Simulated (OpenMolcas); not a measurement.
# HS (SMILES [SH]): a chain of runs

Aim: the energy (ROHF/ANO-R0), then the energy (CASSCF(7,5)/ANO-R3), then a single-point energy (CASPT2(7,5)/ANO-R3) of HS. 

The results are computed with OpenMolcas 26.06.

## Step 1: The structure to begin with

HS has 2 atoms, charge 0, and is taken as a doublet. SMILES: `[SH]`. The coordinates come from a PBE0-D4/def2-TZVP relaxation.

Bond lengths: S1–H2 1.346 Å.

## Step 2: The energy at ROHF/ANO-R0 (sfX2C) (run 1)

Input file mol.xyz:

```xyz
2

S      0.574560    -0.187810     0.295460
H     -0.574560     0.187810    -0.295460
```

Input file step1.inp:

```
&GATEWAY
  COORD = mol.xyz
  BASIS = ANO-R0
  GROUP = NoSym

&SEWARD

&SCF
  UHF
  SPIN = 2
  PRORBITALS = 0

&RASSCF
  FILEORB = $Project.UnaOrb
  SPIN = 2
  NACTEL = 1 0 0
  INACTIVE = 8
  RAS2 = 1
  OUTORBITALS = Canonical
  ORBLISTING = Nothing
```

Run with:

```
export MOLCAS_MEM=1860
pymolcas step1.inp > step1.log
```

What it wrote, shortened:

```text
--- Start Module: gateway ---
[...]
--- Stop Module: gateway /rc=_RC_ALL_IS_WELL_ ---
[...]
      Basis functions           10
[...]
--- Start Module: scf ---
[...]
       Convergence after   8 Iterations
[...]
::    Total SCF energy                               -399.0238363914
[...]
      Total spin, S                                     0.5011434053
[...]
--- Stop Module: scf /rc=_RC_ALL_IS_WELL_ ---
[...]
--- Start Module: rasscf ---
[...]
      Number of active orbitals                  1
[...]
      Spin quantum number                      0.5
[...]
      Active orbitals                            1
[...]
      Number of CSFs                             1
[...]
      Number of root(s) required                 1
[...]
      Convergence after  5 iterations
[...]
      printout of CI-coefficients larger than  0.05 for root  1
      energy=    -399.023382
      conf/sym  1     Coeff  Weight
             1  u   1.00000 1.00000
      Natural orbitals and occupation numbers for root  1
      sym 1:   1.000000
      ************************************************************************************************************************
      *                                                    Final results                                                     *
[...]
::    RASSCF root number  1 Total energy:   -399.02338150
[...]
      Total electronic charge=   17.000000
      Total            charge=   -0.000000
[...]
      Dipole Moment (debye):
      Origin of the operator (angstrom)=    0.5394   -0.1763    0.2774
                   X= -6.0064E-01               Y=  1.9634E-01               Z= -3.0887E-01           Total=  7.0336E-01
      Quadrupole Moment (debye*angstrom):
[...]
--- Stop Module: rasscf /rc=_RC_ALL_IS_WELL_ ---
[...]
```

It took 4.5 s on 1 thread of AMD EPYC 7R43 (Zen 3), shared host; peak memory 0.41 GiB.

## Step 3: The energy at CASSCF(7,5)/ANO-R3 (sfX2C, RICD fitting) (run 2)

mol.xyz is that of step 2.

Input file step2.inp:

```
* HS CASSCF

&GATEWAY
  Coord = mol.xyz
  Basis = ANO-R0
  Group = NoSym

&SEWARD

&RASSCF
  FileOrb = $CurrDir/step1.RasOrb
  Spin = 2
  Nactel = 7 0 0
  Inactive = 5
  Ras2 = 5
  OrbListing = Nothing
>>> COPY $Project.RunFile RUNFIL1
>>> COPY $Project.RasOrb INPORB

&GATEWAY
  Coord = mol.xyz
  Basis = ANO-R3
  Group = NoSym
  RICD

&SEWARD
>>> COPY $Project.RunFile RUNFIL2

&EXPBAS

&RASSCF
  FileOrb = $Project.ExpOrb
  Spin = 2
  Nactel = 7 0 0
  Inactive = 5
  Ras2 = 5
  OrbListing = Nothing
```

Run with:

```
export MOLCAS_MEM=1860
pymolcas step2.inp > step2.log
```

What it wrote, shortened:

```text
--- Start Module: gateway ---
[...]
--- Stop Module: gateway /rc=_RC_ALL_IS_WELL_ ---
[...]
      Basis functions           10
[...]
      Number of active orbitals                  5
[...]
      Spin quantum number                      0.5
[...]
      Active orbitals                            5
[...]
      Number of CSFs                            40
[...]
      Number of root(s) required                 1
[...]
      Convergence after  4 iterations
[...]
      printout of CI-coefficients larger than  0.05 for root  1
      energy=    -399.034890
      conf/sym  11111     Coeff  Weight
             1  222u0  -0.99337 0.98679
            22  202u2  -0.10053 0.01011
      Natural orbitals and occupation numbers for root  1
      sym 1:   1.998042   1.978359   1.999067   1.000000   0.024532
      ************************************************************************************************************************
      *                                                    Final results                                                     *
[...]
::    RASSCF root number  1 Total energy:   -399.03488950
[...]
      Basis functions           85
[...]
--- Start Module: expbas ---
[...]
--- Stop Module: expbas /rc=_RC_ALL_IS_WELL_ ---
--- Start Module: rasscf ---
[...]
      Convergence after 16 iterations
[...]
      Natural orbitals and occupation numbers for root  1
      sym 1:   1.996111   1.976376   1.999580   1.000000   0.027933
      ************************************************************************************************************************
      *                                                    Final results                                                     *
[...]
::    RASSCF root number  1 Total energy:   -399.20612687
[...]
      Total electronic charge=   17.000000
      Total            charge=   -0.000000
[...]
      Dipole Moment (debye):
      Origin of the operator (angstrom)=    0.5394   -0.1763    0.2774
                   X= -7.1537E-01               Y=  2.3384E-01               Z= -3.6787E-01           Total=  8.3771E-01
      Quadrupole Moment (debye*angstrom):
[...]
--- Stop Module: rasscf /rc=_RC_ALL_IS_WELL_ ---
[...]
```

Wall time 17 s (1 thread of AMD EPYC 7R43 (Zen 3), shared host); peak memory 0.41 GiB.

## Step 4: The energy at CASPT2(7,5)/ANO-R3 (sfX2C, RICD fitting, ipea shift 0.25 Eh, pt2 variant SS) (run 3)

mol.xyz is that of step 3.

Input file step3.inp:

```
&GATEWAY
 COORD = mol.xyz
 BASIS = ANO-R3
 GROUP = NoSym
 RICD

&SEWARD

&RASSCF
 FILEORB = $CurrDir/step2.RasOrb
 SPIN = 2
 NACTEL = 7 0 0
 INACTIVE = 5
 RAS2 = 5
 ORBLISTING = Nothing

&CASPT2
 IMAGINARY = 0.2
```

Run with:

```
export MOLCAS_MEM=1860
pymolcas step3.inp > step3.log
```

What it wrote, shortened:

```text
--- Start Module: gateway ---
[...]
--- Stop Module: gateway /rc=_RC_ALL_IS_WELL_ ---
[...]
      Basis functions           85
[...]
--- Start Module: rasscf ---
[...]
      Number of active orbitals                  5
[...]
      Spin quantum number                      0.5
[...]
      Active orbitals                            5
[...]
      Number of CSFs                            40
[...]
      Number of root(s) required                 1
[...]
      Convergence after  4 iterations
[...]
      printout of CI-coefficients larger than  0.05 for root  1
      energy=    -399.206127
      conf/sym  11111     Coeff  Weight
             1  222u0  -0.99221 0.98448
            22  202u2  -0.10773 0.01161
      Natural orbitals and occupation numbers for root  1
      sym 1:   1.996110   1.976376   1.999581   1.000000   0.027933
      ************************************************************************************************************************
      *                                                    Final results                                                     *
[...]
::    RASSCF root number  1 Total energy:   -399.20612687
[...]
      Total electronic charge=   17.000000
      Total            charge=   -0.000000
[...]
      Dipole Moment (debye):
      Origin of the operator (angstrom)=    0.5394   -0.1763    0.2774
                   X= -7.1538E-01               Y=  2.3384E-01               Z= -3.6787E-01           Total=  8.3772E-01
      Quadrupole Moment (debye*angstrom):
[...]
--- Stop Module: rasscf /rc=_RC_ALL_IS_WELL_ ---
[...]
--- Start Module: caspt2 ---
[...]
      E2 (Variational):          -0.1552385911
      Total energy:            -399.3613654620
[...]
      Reference weight:           0.94326
[...]
::    CASPT2 Root  1     Total energy:   -399.36136546
[...]
--- Stop Module: caspt2 /rc=_RC_ALL_IS_WELL_ ---
[...]
```

Run time: 12 s. Hardware: 1 thread of AMD EPYC 7R43 (Zen 3), shared host; peak memory 0.14 GiB.

## Step 5: What came out

```
                                                 quantity          value
                         run 1, ROHF/ANO-R0: total energy  -399.02338 Eh
                        run 1, ROHF/ANO-R0: dipole moment         0.70 D
                  run 2, CASSCF(7,5)/ANO-R3: total energy  -399.20613 Eh
run 2, CASSCF(7,5)/ANO-R3: dipole moment (CASSCF density)         0.84 D
                  run 3, CASPT2(7,5)/ANO-R3: total energy  -399.36137 Eh
run 3, CASPT2(7,5)/ANO-R3: dipole moment (CASSCF density)         0.84 D
```
